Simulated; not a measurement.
Geometry optimisation, UKS CAM-B3LYP-D4/STO-3G.

The input (input.yaml):

```yaml
crystal:
  periodic: [false, false, false]
  atoms:
    - { symbol: "N", position_ang: [-0.5055, 0.7728, -0.4281] }
    - { symbol: C, position_ang: [0.3579, 0.092, 0.2864] }
    - { symbol: C, position_ang: [0.572, -1.1639, 0.0595] }
    - { symbol: O, position_ang: [0.883, -2.2971, -0.1191] }
    - { symbol: H, position_ang: [-1.2608, 0.2411, -0.9203] }
    - { symbol: H, position_ang: [-0.9504, 1.6265, 0.059] }
    - { symbol: H, position_ang: [0.9649, 0.6606, 1.0169] }
magnetization:
  spin_polarized: true
basis:
  gaussian: { orbitals: STO-3G }
hamiltonian:
  xc: cam_b3lyp
  dispersion: d4
relax:
  f_tol: 0.02
  max_steps: 40
```

Launched with:

```bash
$ dft run input.yaml --threads 1 --pin off --max-ram 2048MiB --backend cpu --events-out ev --progress --plain --runs-dir out
```

Problem. Where does it end, and by what steps?

Solution. It converged. Limits of this set-up: minimal basis. After 10 steps the energy has fallen by 0.902 eV; H6 moved furthest, 0.42 Å.

| step | energy less start (eV) | largest force component (eV/Å) | accepted |
| --- | --- | --- | --- |
| 0 | 0.0000 | 6.755 | yes |
| 1 | -0.7456 | 1.889 | yes |
| 2 | -0.8483 | 0.807 | yes |
| 3 | -0.8548 | 0.898 | yes |
| 4 | -0.8865 | 0.440 | yes |
| 5 | -0.8930 | 0.360 | yes |
| 6 | -0.8954 | 0.481 | yes |
| 7 | -0.9007 | 0.079 | yes |
| 8 | -0.9011 | 0.057 | yes |
| 9 | -0.9016 | 0.028 | yes |
| 10 | -0.9016 | 0.012 | yes |

```xyz
7
Properties=species:S:1:pos:R:3
N -0.524 0.967 -0.484
C 0.452 0.148 0.272
C 0.582 -1.163 0.130
O 0.724 -2.359 -0.051
H -1.105 0.299 -1.057
H -1.211 1.349 0.224
H 1.144 0.691 0.921
```

Whether the end is a true minimum wasn't checked by a vibrational analysis.

The run took 52 s on 1 CPU thread of a shared host.
